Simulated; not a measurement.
# Rock-salt RbCl: elastic constant C44 by level of theory

No measured value is used here.

| level (code) | value (GPa) | cell (Å³/atom) |
|---|---|---|
| LDA | (withheld) | 32.43 |
| PBE | 5.3 | 37.57 |
| PBEsol | 5.1 | 35.00 |
| HSE06 | 5.4 | 36.91 |
| PBE0 | 5.3 | 36.84 |

Question: What belongs in the gaps?

Answer: 
- LDA, value (GPa): 4.8

Each level is taken at its own relaxed cell. The program's density-functional and Hartree–Fock values are scalar-relativistic unless marked +SOC, with PAW data made under PBE.
